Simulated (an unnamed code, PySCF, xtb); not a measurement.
Energy landscape of H2Si, triplet (an excited state: the ground state is a singlet): symmetric bend, bond length relaxed. Scanned: H-Si-H angle. Other coordinates (Si-H bond length) were minimised at PBE0/def2-TZVP.

Levels of theory: UHF/3-21G = unrestricted Hartree-Fock/3-21G (PySCF); GFN1-xTB (xtb); UKS-B3LYP/LANL2DZ = unrestricted B3LYP/LANL2DZ, with its core potentials past Ne in PySCF; FCI/cc-pVDZ = full CI/cc-pVDZ, frozen core (unnamed code).

Energies relative to the lowest point of each profile, in mEh; the last columns give the difference from FCI:

| a / ° | UHF/3-21G | GFN1-xTB | UKS-B3LYP/LANL2DZ | FCI/cc-pVDZ | UHF/3-21G − FCI/cc-pVDZ | GFN1-xTB − FCI/cc-pVDZ | UKS-B3LYP/LANL2DZ − FCI/cc-pVDZ |
|---|---|---|---|---|---|---|---|
| 171.64 | 32.7 | 28.5 | 28.4 | 35.1 | -2.4 | -6.6 | -6.7 |
| 165.82 | 28.9 | 24.0 | 25.2 | 30.2 | -1.3 | -6.2 | -5.0 |
| 156.48 | 20.8 | 17.2 | 18.2 | 20.9 | -0.1 | -3.7 | -2.7 |
| 146.01 | 11.7 | 10.9 | 10.2 | 11.4 | 0.3 | -0.5 | -1.2 |
| 141.26 | 8.2 | 8.5 | 7.1 | 7.9 | 0.3 | 0.6 | -0.8 |
| 131.41 | 2.6 | 4.2 | 2.2 | 2.5 | 0.1 | 1.7 | -0.2 |
| 122.26 | 0.0 | 1.4 | 0.0 | 0.0 | 0.0 | 1.4 | 0.0 |
| 114.59 | 0.1 | 0.2 | 0.1 | 0.1 | 0.0 | 0.1 | 0.1 |
| 109.95 | 1.2 | 0.0 | 1.2 | 1.1 | 0.1 | -1.1 | 0.1 |
| 102 | 5.2 | 1.0 | 4.9 | 4.8 | 0.5 | -3.8 | 0.1 |
| 91.97 | 14.5 | 5.4 | 13.4 | 13.3 | 1.2 | -7.9 | 0.1 |
| 85.04 | 23.9 | 11.0 | 22.1 | 21.8 | 2.1 | -10.8 | 0.2 |
| 75.11 | 42.4 | 24.3 | 39.0 | 38.4 | 4.0 | -14.0 | 0.6 |
| 66.93 | 62.3 | 41.5 | 57.3 | 55.9 | 6.4 | -14.4 | 1.4 |

UHF/3-21G is furthest from FCI/cc-pVDZ at 66.93 (6.4 mEh, above); its mean absolute difference over the points is 1.3 mEh.

GFN1-xTB is furthest from FCI/cc-pVDZ at 66.93 (-14.4 mEh, below); its mean absolute difference over the points is 5.2 mEh.

UKS-B3LYP/LANL2DZ is furthest from FCI/cc-pVDZ at 171.64 (-6.7 mEh, below); its mean absolute difference over the points is 1.4 mEh.

The scan ran from 180.0 to 60.0; beyond the range shown the relaxed coordinates jump or full CI changes its symmetry label.
